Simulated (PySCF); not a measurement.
Consider `C/C=C\[PH2+]C` ([C4H10P]+). Coordinates in Å; atoms count from 1 in this order:
```
C     2.3490   -0.0491   -0.4807
C     1.5601    0.1335    0.7585
C     0.2221    0.1437    0.8877
P    -0.9052   -0.0722   -0.4687
C    -2.6085   -0.0164    0.0951
H     3.0181   -0.9191   -0.3743
H     1.7427   -0.1877   -1.3884
H     3.0100    0.8200   -0.6351
H     2.1367    0.2771    1.6809
H    -0.2547    0.2885    1.8626
H    -0.7266    0.9071   -1.4712
H    -0.6925   -1.2926   -1.1477
H    -3.2886   -0.1512   -0.7580
H    -2.7726   -0.8204    0.8274
H    -2.7999    0.9582    0.5676
```

Computed at B3LYP-D3(BJ)/ma-def2-TZVP // PBE0-D3(BJ)/def2-SVP with PySCF (density fitting, grid level 2). The prefix ma- adds one diffuse s and one diffuse p function on all atoms but H. Thermal corrections: GFN2-xTB frequencies, unscaled, ideal gas at 298.15 K and 1 bar, quasi-RRHO entropy. These were taken at the GFN2-xTB minima.

Q: Rank these of its positions by gas-phase deprotonation enthalpy, most acidic first.
A. P4 (phosphorus)
B. C5 (methyl carbon)

A: A (937 kJ/mol), B (1110 kJ/mol).

Q: For C5 (methyl carbon), what are ΔE (electronic) and ΔG(298 K) of the loss of the proton?

A: ΔE = 1136 and ΔG = 1077 kJ/mol, beside ΔH = 1110 kJ/mol. The product is `[CH2-][PH2+]C=CC`.

Q: Of those listed, which site of deprotonation is favoured in water (IEF-PCM), and by how much?

A: P4 (phosphorus), by 156 kJ/mol over C5 (methyl carbon); the gas phase favours the same one.

Known limits: C1, C2, C3 are not listed: the run failed or kept an imaginary mode, or the ion rearranged or equalled another.

The PySCF run behind this (15 atoms in its input) took 7.6 min of wall time on one thread of Intel Xeon at 2.7 GHz, with a peak memory of 0.81 GiB. The host was shared with other jobs, which can slow a run.
